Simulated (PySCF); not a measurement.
Isomers of C3H3ClF2, one GFN2-xTB conformer each. Single-point energies are computed at PBE0/pcSseg-1 (PySCF, gas phase, no added dispersion term), electronic only.

Task: Rank them by PBE0/pcSseg-1 energy, lowest first (kcal/mol).
A. 1,1-difluoro-2-chlorocyclopropane (`[C@@H]1(C(F)(F)C1)Cl`)
B. `[F:1]/[CH:2]=[C:3](\[F:4])[CH2:5][Cl:6]` with C2–C3–C5–Cl6 -83°

Result: A (0.0), B (1.8).

As drawn, the lower has a three-membered ring and two fluorines on one carbon, which the higher lacks; the higher has a C=C bond outside aromatic rings, which the lower lacks. Neighbours under 2.5 kcal/mol apart (FC1(F)C[C@H]1Cl and F/C=C(\F)CCl) can change places with a better method, another conformer or zero-point energy. GFN2-xTB itself gives, in the same order: 0.0, 4.7. Both levels put the same isomer lowest.

Task: Which frontier levels, dipoles and rotational constants go with these structures?

Result: 
```tsv
SMILES	HOMO (eV, PBE0/pcSseg-1)	LUMO (eV)	dipole (D)	A, B, C (MHz)
FC1(F)C[C@H]1Cl	-8.26	0.22	2.21	5552, 1920, 1741
F/C=C(\F)CCl	-7.65	-0.74	2.51	5530, 1483, 1301
```

Cost: of two timed runs behind this (PBE0/pcSseg-1 NMR shielding; inputs of 9 atoms), the shorter took 15 s of wall time and the longer 19 s, on one thread of Intel Xeon at 2.7 GHz (where recorded). Some hosts were shared, so the times are rough.
